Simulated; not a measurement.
The input, for the program:

```yaml
crystal:
  periodic: [false, false, false]
  atoms:
    - {symbol: B, position_ang: [0.084376, 0.005225, 0.110087]}
    - {symbol: B, position_ang: [-0.080498, 0.013599, -1.401031]}
    - {symbol: H, position_ang: [-0.003878, -0.018825, 1.290944]}
basis:
  gaussian: {orbitals: cc-pVDZ, fitting: {mean_field: def2-universal-jkfit}}
magnetization: {spin_polarized: false, initial_magnetization: 1}
correlation: {method: mrci, electrons: outside_noble_gas, diis_vectors: 2}
```

```sh
$ dft run in.yaml --threads 1 --pin off --events-out ev --progress --plain --max-ram 2393MiB
```

Question: One thing in this input was set wrong on purpose, beside settings that are merely unusual. What is the gravest fault, and what does the program do?

Answer: A method name that the input doesn't accept. How the run ends: refused.
```
Error: YAML parse error: error: line 10 column 23: unknown variant `mrci`, expected one of mp2, rpa, ccsd, ccsd_t, bccd, bccd_t, ccsdt, ccsdt_q, ccsdt_q_b, ccsdtq, fci, sc_nevpt2, fic_nevpt4_sd, fic_mrcisd_q, fic_mrcisd_q_relaxed
  --> <input>:10:23
   |
 8 |   gaussian: {orbitals: cc-pVDZ, fitting: {mean_field: def2-universal-jkfit}}
 9 | magnetization: {spin_polarized: false, initial_magnetization: 1}
10 | correlation: {method: mrci, electrons: outside_noble_gas, diis_vectors: 2}
   |                       ^ unknown variant `mrci`, expected one of mp2, rpa, ccsd, ccsd_t, bccd, bccd_t, ccsdt, ccsdt_q, ccsdt_q_b, ccsdtq, fci, sc_nevpt2, fic_nevpt4_sd, fic_mrcisd_q, fic_mrcisd_q_relaxed
```

The CCSD(T)/cc-pVDZ run behind this (3 atoms in its input) lasted 0.03 s of wall time on one thread of Arm Neoverse V2. The host was shared, and the program was a development build.
